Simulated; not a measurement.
in.yaml

```yaml
crystal:
  periodic: [false, false, false]
  atoms:
    - {symbol: C, position_ang: [0.000000, 0.000000, 0.000000]}
    - {symbol: H, position_ang: [0.722372, 1.485734, 1.481748]}
    - {symbol: H, position_ang: [-0.741287, -1.475934, 1.482201]}
    - {symbol: H, position_ang: [-0.717562, 1.478271, -1.491518]}
    - {symbol: H, position_ang: [0.736477, -1.488071, -1.472431]}
basis:
  gaussian: {orbitals: cc-pVTZ-DK, fitting: {mean_field: def2-universal-jkfit}}
total_charge: 1
magnetization: {spin_polarized: false, initial_magnetization: 1}
correlation: {active_space: {ras: {orbitals: [3, 1, 81], electrons: 7, max_holes: 2, max_particles: 2}, fixed_orbitals: true}}
scf: {lower_state_search: full}
```

```sh
$ dft run in.yaml --threads 1 --pin off --events-out ev --progress --plain --max-ram 2393MiB
```

Output:

```
147 factors; integrals over basis functions are off by at most 1.5e0 eV
mean field evaluation 1: about -1062.1580 eV, gradient 2.9e1 eV
mean field evaluation 2: about -1061.4122 eV, gradient 3.0e1 eV
mean field evaluation 4: about -1065.4775 eV, gradient 7.4e-1 eV
mean field evaluation 8: about -1065.5136 eV, gradient 1.8e-3 eV
mean field evaluation 16: about -1065.5136 eV, gradient 3.0e-5 eV
mean field evaluation 32: about -1062.1580 eV, gradient 2.9e1 eV
mean field evaluation 64: about -1061.1534 eV, gradient 8.2e0 eV
mean field evaluation 96: about -1065.3616 eV, gradient 5.0e0 eV
mean field evaluation 128: about -1060.8679 eV, gradient 1.1e1 eV
mean field evaluation 160: about -1062.1946 eV, gradient 6.5e0 eV
mean field evaluation 192: about -1065.4646 eV, gradient 3.1e0 eV
mean field -1066.34033892 eV, -39.1872846640 hartree, gradient 8.0e-7 eV, S^2 0.750000; 14 other end points of the search recorded, 0 dependent functions left out
reference -1066.34033892 eV, -39.1872846640 hartree; 5, 4 occupied and 81, 82 virtual orbitals, 147 factors
state -1072.59033761 eV, -39.4169678794 hartree
Total energy: -1072.59033761 eV, -39.4169678794 hartree
Relativity: scalar
```

Ran on 1 thread of Arm Neoverse V2, shared host: 11 s wall, 0.35 GiB peak host memory.
